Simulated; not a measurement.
Seven cases of bond dissociation energy with Al to Br (electronic energies, kcal/mol); geometries: B3LYP-D3(BJ)/def2-TZVP. The cases were drawn at random from those of this class that have a high level and all functionals, leaving out states under which another spin lies or may lie. Left out are anions, K, Ca, elements past Kr, ionisation of Li, Na and Mg, pi-pi* triplets of linear molecules and other triplets made from a closed-shell parent. Runs that doubt their state, and full CI more than 15 mEh from coupled cluster, are set aside; a case stays where another high level and all functionals remain. AFQMC serves as high level only in triple zeta or larger, with a steady walk, a bar under 0.8 kcal/mol and agreement with other high levels or trials where they ran; where none ran, an unstable determinant or (outside 3d species) a high T1 diagnostic also bars it, so strongly correlated cases are thinned. No case was kept or dropped by the size of a functional's miss. High levels with a bar over 0.5 kcal/mol are left out too, and the seventh case lies inside the range of the six. Affinities count positive where energy is released, gaps as the second state minus the first. PBE0 is by the program in def2-TZVPD. High levels: P = CCSD(T)/CBS(cc-pV(T+d)Z,cc-pV(Q+d)Z) + [CCSDT(Q) - CCSD(T)]/cc-pV(D+d)Z + core + X2C; Q = CCSD(T)/CBS(cc-pVTZ,cc-pVQZ) + [CCSDT(Q) - CCSD(T)]/cc-pVTZ; R = CCSD(T)/CBS(def2-TZVPP,def2-QZVPP) + [CCSDT(Q) - CCSD(T)]/def2-SVP. Open shells are spin-unrestricted; no spin-orbit coupling. Cores are frozen in correlated methods (noble-gas shells, and filled d and f shells in the p block). Rows without X2C or -DK are non-relativistic. CBS(X,Y): correlation extrapolated as X^-3, Hartree-Fock from the larger set. A bracket is a step between two methods taken in the basis named. Functionals run without relativity, which enters their misses. '+ core + X2C': CCSD(T) terms for core correlation (cc-pwCVTZ, 1s frozen past Ne) and scalar relativity (cc-pVTZ-DK). Where a partner has so few electrons that a lower coupled-cluster level is exact, that level stands in. Spin-orbit terms, left out, reach several kcal/mol for Br and I, and more for heavier atoms. The UHF reference of C2H5Si ([CH]=C[SiH3], doublet) is spin-contaminated (<S^2> up to 0.17 over the pure value in the sets run).

```json
[
 {"case": "SiH2Br2 (SMILES Br[SiH2]Br) → SiH2Br (SMILES [SiH2]Br, doublet) + Br (doublet)", "PBE0": "93.9", "level": "R", "high level": "97.8"},
 {"case": "GeAsH5 (SMILES [GeH3][AsH2]) → GeAsH4 (SMILES [GeH2][AsH2], doublet) + H (doublet)", "PBE0": "82.5", "level": "Q", "high level": "86.1"},
 {"case": "CH6Ge (methylgermane, SMILES [CH3][GeH3]) → CH5Ge (SMILES [CH3][GeH2], doublet) + H (doublet)", "PBE0": "86.4", "level": "Q", "high level": "89.8"},
 {"case": "C2H6Si (ethenylsilane, SMILES C(=C)[SiH3]) → C2H5Si (SMILES [CH]=C[SiH3], doublet) + H (doublet)", "PBE0": "110.8", "level": "P", "high level": "115.0"},
 {"case": "CH6SSi (methylsulfanylsilane, SMILES CS[SiH3]) → CH5SSi (SMILES CS[SiH2], doublet) + H (doublet)", "PBE0": "88.8", "level": "P", "high level": "94.4"},
 {"case": "H4BPO2 (SMILES OB(O)P) → H3BPO (SMILES O[B]P, doublet) + HO (SMILES [OH], doublet)", "PBE0": "140.4", "level": "P", "high level": "147.0"},
 {"case": "BP2H5 (SMILES PBP) → BP2H4 (SMILES [PH]BP, doublet) + H (doublet)", "PBE0": "83.4", "level": "P", "high level": "withheld"}
]
```

Task: Fit a straight line from PBE0 to the high level over the first six rows by least squares, predict the seventh, and compare with the calculation.

Result: Means: PBE0 100.47, high level 105.02. Sxx = 2401.35, Sxy = 2504.86, slope 1.0431, intercept +0.22 kcal/mol; residual standard deviation 1.0 kcal/mol. Seventh row: 1.0431·(83.4) +0.22 = 87.2 kcal/mol. The calculation gave 87.2 kcal/mol: the line differs from it by +0.0, PBE0 itself by -3.8.
